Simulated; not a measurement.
## Nudged elastic band run: H7OSi2

Input file:

```yaml
crystal:
  periodic: [false, false, false]
  atoms:
    - { symbol: Si, position_ang: [0.032431, 0.042229, -0.263409] }
    - { symbol: H, position_ang: [0.458038, 0.53117, 1.061489] }
    - { symbol: H, position_ang: [1.22763, -0.230517, -1.08084] }
    - { symbol: H, position_ang: [-0.77469, 1.085146, -0.921337] }
    - { symbol: O, position_ang: [-0.843825, -1.319449, -0.103879] }
    - { symbol: Si, position_ang: [-1.778806, -2.577034, 0.331407] }
    - { symbol: H, position_ang: [-1.678738, -2.807628, 1.784566] }
    - { symbol: H, position_ang: [-3.185955, -2.302869, -0.011675] }
    - { symbol: H, position_ang: [-1.3395, -3.791273, -0.377514] }
    - { symbol: H, position_ang: [0.322015, 0.534924, 4.855992] }
magnetization:
  spin_polarized: true
  initial_magnetization: 1
basis:
  gaussian: { orbitals: "6-31G*" }
hamiltonian:
  xc: hf
neb:
  order_check: false
  images: 5
  f_tol: 0.05
  max_iterations: 60
  final_atoms:
    - { symbol: Si, position_ang: [0.07663334, -0.04861291, -0.98297435] }
    - { symbol: H, position_ang: [0.29715025, 0.15351677, 3.85015847] }
    - { symbol: H, position_ang: [1.01245501, -0.34068694, -2.08717584] }
    - { symbol: H, position_ang: [-0.90322706, 0.97135843, -1.41574579] }
    - { symbol: O, position_ang: [-0.69005431, -1.42321758, -0.54793507] }
    - { symbol: Si, position_ang: [-1.62980265, -2.4378199, 0.31505291] }
    - { symbol: H, position_ang: [-1.19634927, -2.46166979, 1.7247244] }
    - { symbol: H, position_ang: [-3.03689307, -2.00040053, 0.26011017] }
    - { symbol: H, position_ang: [-1.52263869, -3.7946433, -0.24613661] }
    - { symbol: H, position_ang: [0.03132646, 0.54687477, 4.4047217] }
  initial_path:
    images:
      - { positions_ang: [[0.032431, 0.042229, -0.263409], [0.458038, 0.53117, 1.061489], [1.22763, -0.230517, -1.08084], [-0.77469, 1.085146, -0.921337], [-0.843825, -1.319449, -0.103879], [-1.778806, -2.577034, 0.331407], [-1.678738, -2.807628, 1.784566], [-3.185955, -2.302869, -0.011675], [-1.3395, -3.791273, -0.377514], [0.322015, 0.534924, 4.855992]] }
      - { positions_ang: [[0.01935189, 0.02695329, -0.18121379], [0.3075814, 0.35865349, 1.27200495], [1.2737919, -0.15543424, -0.89184853], [-0.7501932, 1.11717451, -0.78406546], [-0.82893909, -1.34026976, -0.25463434], [-1.74277692, -2.53011483, 0.36064439], [-1.53599329, -2.63021571, 1.79237782], [-3.15589044, -2.24866511, 0.09393609], [-1.36775321, -3.79776099, -0.2540486], [0.21942096, 0.36437835, 4.12164746]] }
      - { positions_ang: [[0.00627277, 0.01167757, -0.09901857], [0.15712481, 0.18613697, 1.48252091], [1.3199538, -0.08035149, -0.70285706], [-0.72569639, 1.14920302, -0.64679393], [-0.81405319, -1.36109053, -0.40538968], [-1.70674783, -2.48319565, 0.38988178], [-1.39324858, -2.45280342, 1.80018965], [-3.12582588, -2.19446121, 0.19954718], [-1.39600641, -3.80424897, -0.13058319], [0.11682691, 0.1938327, 3.38730292]] }
      - { positions_ang: [[-0.00680634, -0.00359814, -0.01682336], [0.00666821, 0.01362046, 1.69303686], [1.36611569, -0.00526873, -0.51386559], [-0.70119959, 1.18123154, -0.50952239], [-0.79916728, -1.38191129, -0.55614503], [-1.67071875, -2.43627648, 0.41911918], [-1.25050387, -2.27539113, 1.80800147], [-3.09576132, -2.14025732, 0.30515826], [-1.42425962, -3.81073696, -0.00711779], [0.01423287, 0.02328705, 2.65295838]] }
      - { positions_ang: [[0.02100689, -0.01860306, -0.33887369], [0.10349556, 0.06025256, 2.41207739], [1.2482288, -0.1170748, -1.03830234], [-0.76854208, 1.11127383, -0.81159686], [-0.76279629, -1.39568005, -0.55340837], [-1.65708005, -2.43679095, 0.38443042], [-1.23245234, -2.33748402, 1.78024245], [-3.07613857, -2.09363839, 0.29014223], [-1.45705264, -3.80537241, -0.08679073], [0.01993073, 0.19781629, 3.23687949]] }
      - { positions_ang: [[0.04882012, -0.03360799, -0.66092402], [0.2003229, 0.10688467, 3.13111793], [1.1303419, -0.22888087, -1.56273909], [-0.83588457, 1.04131613, -1.11367133], [-0.7264253, -1.40944882, -0.55067172], [-1.64344135, -2.43730543, 0.34974167], [-1.21440081, -2.3995769, 1.75248342], [-3.05651582, -2.04701946, 0.2751262], [-1.48984567, -3.80000786, -0.16646367], [0.02562859, 0.37234553, 3.82080059]] }
      - { positions_ang: [[0.07663334, -0.04861291, -0.98297435], [0.29715025, 0.15351677, 3.85015847], [1.01245501, -0.34068694, -2.08717584], [-0.90322706, 0.97135843, -1.41574579], [-0.69005431, -1.42321758, -0.54793507], [-1.62980265, -2.4378199, 0.31505291], [-1.19634927, -2.46166979, 1.7247244], [-3.03689307, -2.00040053, 0.26011017], [-1.52263869, -3.7946433, -0.24613661], [0.03132646, 0.54687477, 4.4047217]] }
```

Command:

```bash
$ dft run input.yaml --threads 1 --pin off --max-ram 2048MiB --backend cpu --events-out ev --progress --plain --runs-dir out
```

Output, in part (warnings, iteration lines, the closing report on the highest movable image, with atoms numbered from 0):

```
NEB end point (image 0): max|allowed force component| = 2.770e-2 eV/Å (the criterion of neb.relax_end_points is 1.000e-2)
NEB end point (image 6): max|allowed force component| = 8.524e-3 eV/Å (the criterion of neb.relax_end_points is 1.000e-2)
NEB iter   1: max|band force component| = 3.113e0 eV/Å  barrier→ = 0.9704 eV  barrier← = 1.1089 eV  Δτ_max = 0.1886 Å  (259 SCF iters)
NEB iter   2: max|band force component| = 1.432e0 eV/Å  barrier→ = 0.9599 eV  barrier← = 1.0984 eV  Δτ_max = 0.1976 Å  (160 SCF iters)
NEB iter   3: max|band force component| = 5.624e0 eV/Å  barrier→ = 0.8983 eV  barrier← = 1.0368 eV  Δτ_max = 0.0905 Å  (149 SCF iters)
NEB iter   4: max|band force component| = 4.930e0 eV/Å  barrier→ = 0.7676 eV  barrier← = 0.9061 eV  Δτ_max = 0.1983 Å  (148 SCF iters)
NEB iter   5: max|band force component| = 5.028e-1 eV/Å  barrier→ = 0.4339 eV  barrier← = 0.5724 eV  Δτ_max = 0.2000 Å  (151 SCF iters)
NEB iter   6: max|band force component| = 5.078e-1 eV/Å  barrier→ = 0.2582 eV  barrier← = 0.3967 eV  Δτ_max = 0.0999 Å  (149 SCF iters)
NEB iter   7: max|band force component| = 5.793e-1 eV/Å  barrier→ = 0.1459 eV  barrier← = 0.2844 eV  Δτ_max = 0.0507 Å  (150 SCF iters)
NEB iter   8: max|band force component| = 5.568e-1 eV/Å  barrier→ = 0.1392 eV  barrier← = 0.2777 eV  CI = image 2  Δτ_max = 0.0503 Å  (151 SCF iters)
NEB iter   9: max|band force component| = 6.285e-1 eV/Å  barrier→ = 0.1571 eV  barrier← = 0.2956 eV  CI = image 2  Δτ_max = 0.1006 Å  (151 SCF iters)
NEB iter  10: max|band force component| = 6.541e-1 eV/Å  barrier→ = 0.1969 eV  barrier← = 0.3354 eV  CI = image 2  Δτ_max = 0.2000 Å  (159 SCF iters)
NEB iter  11: max|band force component| = 9.908e-1 eV/Å  barrier→ = 0.3317 eV  barrier← = 0.4702 eV  CI = image 2  Δτ_max = 0.2000 Å  (160 SCF iters)
NEB iter  12: max|band force component| = 9.257e-1 eV/Å  barrier→ = 0.5041 eV  barrier← = 0.6426 eV  CI = image 2  Δτ_max = 0.2000 Å  (161 SCF iters)
NEB iter  13: max|band force component| = 8.029e-1 eV/Å  barrier→ = 0.7056 eV  barrier← = 0.8441 eV  CI = image 2  Δτ_max = 0.2000 Å  (158 SCF iters)
NEB iter  14: max|band force component| = 5.732e-1 eV/Å  barrier→ = 0.8337 eV  barrier← = 0.9722 eV  CI = image 2  Δτ_max = 0.1958 Å  (157 SCF iters)
NEB iter  15: max|band force component| = 5.376e-1 eV/Å  barrier→ = 0.8585 eV  barrier← = 0.9970 eV  CI = image 2  Δτ_max = 0.1017 Å  (163 SCF iters)
NEB iter  16: max|band force component| = 3.537e-1 eV/Å  barrier→ = 0.8189 eV  barrier← = 0.9574 eV  CI = image 2  Δτ_max = 0.0441 Å  (154 SCF iters)
NEB iter  17: max|band force component| = 2.718e-1 eV/Å  barrier→ = 0.8108 eV  barrier← = 0.9493 eV  CI = image 2  Δτ_max = 0.0501 Å  (152 SCF iters)
NEB iter  18: max|band force component| = 2.913e-1 eV/Å  barrier→ = 0.8091 eV  barrier← = 0.9476 eV  CI = image 2  Δτ_max = 0.0251 Å  (149 SCF iters)
NEB iter  19: max|band force component| = 2.559e-1 eV/Å  barrier→ = 0.8023 eV  barrier← = 0.9408 eV  CI = image 2  Δτ_max = 0.0502 Å  (151 SCF iters)
NEB iter  20: max|band force component| = 1.799e-1 eV/Å  barrier→ = 0.7937 eV  barrier← = 0.9322 eV  CI = image 2  Δτ_max = 0.0997 Å  (160 SCF iters)
NEB iter  21: max|band force component| = 2.261e-1 eV/Å  barrier→ = 0.7877 eV  barrier← = 0.9262 eV  CI = image 2  Δτ_max = 0.0500 Å  (159 SCF iters)
NEB iter  22: max|band force component| = 6.757e-1 eV/Å  barrier→ = 0.7842 eV  barrier← = 0.9227 eV  CI = image 2  Δτ_max = 0.0249 Å  (160 SCF iters)
NEB iter  23: max|band force component| = 1.400e-1 eV/Å  barrier→ = 0.7815 eV  barrier← = 0.9200 eV  CI = image 2  Δτ_max = 0.0499 Å  (149 SCF iters)
NEB iter  24: max|band force component| = 1.909e-1 eV/Å  barrier→ = 0.7793 eV  barrier← = 0.9178 eV  CI = image 2  Δτ_max = 0.0249 Å  (157 SCF iters)
NEB iter  25: max|band force component| = 1.596e-1 eV/Å  barrier→ = 0.7779 eV  barrier← = 0.9164 eV  CI = image 2  Δτ_max = 0.0249 Å  (146 SCF iters)
NEB iter  26: max|band force component| = 8.150e-2 eV/Å  barrier→ = 0.7770 eV  barrier← = 0.9155 eV  CI = image 2  Δτ_max = 0.0498 Å  (139 SCF iters)
NEB iter  27: max|band force component| = 6.035e-2 eV/Å  barrier→ = 0.7760 eV  barrier← = 0.9145 eV  CI = image 2  Δτ_max = 0.0498 Å  (141 SCF iters)
NEB iter  28: max|band force component| = 5.234e-2 eV/Å  barrier→ = 0.7752 eV  barrier← = 0.9137 eV  CI = image 2  Δτ_max = 0.0498 Å  (133 SCF iters)
NEB iter  29: max|band force component| = 5.576e-2 eV/Å  barrier→ = 0.7745 eV  barrier← = 0.9130 eV  CI = image 2  Δτ_max = 0.0498 Å  (133 SCF iters)
NEB iter  30: max|band force component| = 1.469e-1 eV/Å  barrier→ = 0.7740 eV  barrier← = 0.9125 eV  CI = image 2  Δτ_max = 0.0249 Å  (141 SCF iters)
NEB iter  31: max|band force component| = 9.515e-2 eV/Å  barrier→ = 0.7734 eV  barrier← = 0.9119 eV  CI = image 2  Δτ_max = 0.0250 Å  (135 SCF iters)
NEB iter  32: max|band force component| = 6.837e-2 eV/Å  barrier→ = 0.7729 eV  barrier← = 0.9114 eV  CI = image 2  Δτ_max = 0.0249 Å  (136 SCF iters)
NEB iter  33: max|band force component| = 4.218e-2 eV/Å  barrier→ = 0.7726 eV  barrier← = 0.9111 eV  CI = image 2  Δτ_max = 0.0000 Å  (325 SCF iters)
Total energy: -17870.50295584 eV, -656.7288705653 hartree
Atom 0 at     0.023335     0.016765     0.075575 Å, force    -0.012506    -0.012404    -0.036068 eV/Å
Atom 1 at    -0.058246     0.582943     1.716786 Å, force     0.012262     0.009686     0.022081 eV/Å
Atom 2 at     1.442237    -0.202874    -0.263682 Å, force     0.000897     0.000728     0.002136 eV/Å
Atom 3 at    -0.539929     1.064485    -0.796245 Å, force     0.001705     0.000766    -0.002972 eV/Å
Atom 4 at    -0.817475    -1.368522    -0.110393 Å, force    -0.003845    -0.001760     0.039863 eV/Å
Atom 5 at    -1.681393    -2.662911     0.390275 Å, force     0.006743     0.005524    -0.021640 eV/Å
Atom 6 at    -0.963439    -3.369791     1.466704 Å, force    -0.000523    -0.000823     0.000274 eV/Å
Atom 7 at    -2.995311    -2.230592     0.899417 Å, force     0.000065    -0.000214    -0.000172 eV/Å
Atom 8 at    -1.875881    -3.576290    -0.746615 Å, force    -0.000069     0.000045    -0.000826 eV/Å
Atom 9 at    -0.095298     0.911486     2.642977 Å, force    -0.004730    -0.001548    -0.002676 eV/Å
Dipole moment:    -0.009070    -0.059825    -0.062169 e Å
```

It converged. A vibrational analysis at the climbing image gives one clearly imaginary mode, 1997i cm⁻¹, and a faint second one (33i cm⁻¹) that may be numerical noise or a soft torsion: probably a first-order saddle point.

Final band (atoms are numbered from 1 in the order of the input):

| image | path coordinate (Å) | energy (kJ/mol) | Si1–H2 (Å) | H2–H10 (Å) |
| --- | --- | --- | --- | --- |
| 0 | 0.00 | 0.0 | 1.47 | 3.80 |
| 1 | 1.96 | 0.4 | 1.47 | 3.15 |
| 2 | 3.92 | 74.5 | 1.74 | 0.98 |
| 3 | 5.13 | -4.5 | 2.88 | 0.73 |
| 4 | 6.33 | -12.2 | 3.66 | 0.73 |
| 5 | 7.54 | -13.1 | 4.44 | 0.73 |
| 6 | 8.74 | -13.4 | 4.84 | 0.73 |

The run took 2.8 min on 1 thread of Arm Neoverse V2, with other jobs on the host, peak memory 0.15 GiB.
